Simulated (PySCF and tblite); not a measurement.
Results of a calculation; reference values are marked as such.
Stationary points of C₃H₄N₂ at PBE0-D3(BJ)/def2-SVP, in Å:

Structure A

```
 1 C     0.026    0.786    0.581
 2 C     1.000   -0.201    0.446
 3 N     0.530   -1.226   -0.280
 4 N    -0.781   -0.873   -0.699
 5 C    -1.037    0.348   -0.206
 6 H     0.081    1.697    1.174
 7 H     2.008   -0.238    0.860
 8 H     0.162   -1.132   -1.456
 9 H    -1.987    0.838   -0.420
```

Structure B

```
 1 C    -1.867    2.230    2.994
 2 C    -0.810    1.295    2.908
 3 N    -1.067    0.347    2.017
 4 N    -2.264    0.657    1.532
 5 C    -2.796    1.776    2.078
 6 H    -1.942    3.108    3.630
 7 H     0.127    1.278    3.463
 8 H    -2.678    0.067    0.823
 9 H    -3.771    2.155    1.782
```

Level: PBE0/pcSseg-2 + D3(BJ) on PBE0-D3(BJ)/def2-SVP stationary points, with GFN2-xTB thermal terms.

Q: Which structure is a saddle point, and along which motion?

A: A: one imaginary mode (1576i cm⁻¹ at GFN2-xTB, mostly on H8), along the shift of hydrogen on N4 from N4 to N3.

Q: Give their symmetry and energies above the lowest.

A: A Cs, 50.5 kcal/mol; B Cs, 0.0 kcal/mol.

Tunnelling of the moving H, left out here, will speed the real process. In real samples such hydrogens mostly exchange between molecules or through solvent, far faster than by this path.

The calculation behind this (9 atoms in its input) took 57 s of wall time on one thread of Arm Neoverse V2, with a peak memory of 0.98 GiB. The host was shared with other jobs.
